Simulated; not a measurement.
Reaction (hydrogenolysis of a C–Cl bond): `F[C@H]1O[C@@H]1Cl` + H₂ → `FC1CO1` + HCl

Isolated molecules relaxed with PBE0-D4/def2-TZVP; ΔE leaves out vibrations. CCSD(T)/CBS is the MP2 limit (def2-TZVPP, def2-QZVPP) plus CCSD(T) − MP2 in def2-TZVPP, frozen cores. This one scheme is used for every species. DFT in def2-TZVPP.

`F[C@H]1O[C@@H]1Cl`:

Cartesian coordinates in Å:
```
F -1.607 -0.134 0.932
C -0.579 0.406 0.257
O 0.642 0.382 0.916
C 0.494 -0.444 -0.215
Cl 1.425 -0.031 -1.631
H -0.860 1.333 -0.236
H 0.485 -1.512 -0.024
```

H₂:

Z-matrix (Å, degrees):
```
H
H 1 0.746
```

`FC1CO1`:

Cartesian coordinates in Å:
```
F -0.280 -1.315 -1.147
C -0.007 -0.689 0.018
C 0.119 0.755 0.026
O -1.032 0.062 0.541
H 0.522 -1.354 0.696
H 0.731 1.256 0.770
H -0.053 1.286 -0.905
```

HCl:

Cartesian coordinates in Å:
```
Cl -0.564 0.009 0.302
H 0.564 -0.009 -0.302
```

CCSD(T)/CBS gives -18.5 kcal/mol.

Problem. Another level gave -18.7 kcal/mol. Which?
A. BHLYP/def2-TZVPP
B. revPBE-D4/def2-TZVPP
C. PBE/def2-TZVPP
D. CAM-B3LYP-D4/def2-TZVPP

Solution. D. CAM-B3LYP-D4 -18.7, revPBE-D4 -14.2, BHLYP -21.0, PBE -16.3 kcal/mol.

Largest T1 diagnostic among the species: 0.012.

At CCSD(T), def2-SVP lies −1.0 kcal/mol from the extrapolated value and def2-TZVPP −0.4 kcal/mol. From BLYP to BHLYP (50 % exact exchange), in def2-TZVPP and without D4, ΔE moves by −3.4 kcal/mol.

CCSD(T)/CBS has its own doubt, a few kJ/mol and more with outer-core shells, so smaller differences from it don't rank the levels.

Wall-clock times of runs on species here (2 to 7 atoms): CCSD(T)/def2-QZVPP single point (2 runs), 0.15 to 0.95 s each; PBE0-D4/def2-TZVPP single point (4 runs), 0.05 to 3.1 s each; PBE0-D4/def2-TZVP relaxation (4 runs), 0.15 to 23 s each; PBE0-D4/def2-TZVP vibrational analysis (4 runs), 0.15 to 99 s each. They ran on 2 threads of Intel Xeon Platinum 8375C (where recorded). Some hosts were shared with other jobs. The program was a development build.
